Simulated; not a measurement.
C4H6O2 can be A, `CC(=O)CC=O`, or B, `C#COC(C)O`.

Computed with an electronic-structure code on PBE0-D4/def2-TZVP structures; ΔE is electronic, products minus reactants. CBS: MP2 limit from def2 TZ/QZ plus the TZ coupled-cluster correction, frozen cores. DFT in def2-TZVPP. B3LYP here is the variant with VWN-RPA as its local correlation; programs differ in this. Each species was taken in one conformer, which may not be the lowest.

Problem. Which isomer does CCSD(T)/CBS put lower? Give the gap. (Best estimate.)

Solution. The calculation gave: A, by 190.9 kJ/mol.

Problem. Give E(B) − E(A) in kJ/mol with r2SCAN-D4, BLYP-D4, ωB97M-V, B3LYP, LDA (SPW92), CCSD/def2-TZVPP, MP2/def2-TZVPP. (An estimate is asked.)

Solution. The program gave: r2SCAN-D4 205.5, BLYP-D4 206.1, ωB97M-V 196.1, B3LYP 200.3, LDA (SPW92) 184.0, CCSD/def2-TZVPP 195.3, MP2/def2-TZVPP 189.7. None reverses the order clearly.

Problem. Does the order hold for the free energy at 298.15 K (harmonic terms from PBE0-D4)? (An estimate is asked.)

Solution. The calculation gave: Yes: G(B) − G(A) = +195.6 kJ/mol, for one conformer each. Modes under 60 cm⁻¹, often nearly free rotors, make the harmonic entropy too high.

Largest T1 diagnostic: 0.015.

Leaving LDA and LC-ωPBE aside and taking each functional with its dispersion term where it has one, the values, not all of them listed here, spread over 20.1 kJ/mol, from CAM-B3LYP-D4 to revPBE-D4. LDA lies −23.0 kJ/mol from PBE without D4. At CCSD(T), def2-SVP lies +23.3 kJ/mol from the extrapolated value and def2-TZVPP +4.7 kJ/mol.

Wall-clock times of runs on species here (12 atoms): PBE-D4/def2-TZVPP single point (2 runs), 1.7 to 2.7 s each; BLYP-D4/def2-TZVPP single point (2 runs), 1.4 to 9.5 s each; CCSD(T)/def2-SVP single point (2 runs), 3 to 23 s each; PBE0-D4/def2-TZVP vibrational analysis (2 runs), 1.9 to 6.3 min each. They ran on 4 threads of Arm Neoverse V1 or Intel Xeon 6975P-C (where recorded). Some hosts were shared, and the program was a development build.
